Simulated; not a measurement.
Results of PBE-D3(BJ) (PAW) for chalcopyrite AgGaSe2.

Run with plane-wave cutoff 520 eV, 8×8×8 k mesh, Fermi–Dirac smearing 0.01 eV, no spin polarisation, scalar-relativistic PAW data made under PBE.

On both sides of the equilibrium volume: at 24.160 Å³/atom the pressure is 1.20 GPa and the direct gap at Γ 0.375 eV; at 25.146 Å³/atom they are -1.08 GPa and 0.272 eV. The fitted bulk modulus is 57.0 GPa.

Question: Work out the volume deformation potential of this gap and its pressure coefficient, in two ways.

Answer: a_V = dE_g/d ln V = (0.272 − 0.375)/ln(25.146/24.160) = -2.57 eV. Since dP = −B d ln V, dE_g/dP = −a_V/B = 45 meV/GPa. Straight from the pressures: (0.375 − 0.272)/(1.20 − (-1.08)) = 45 meV/GPa. At this level and over this range the gap at Γ widens under pressure.

Spin–orbit coupling is not included.

Note: the bulk modulus comes from volumes at which shape and atoms were relaxed.
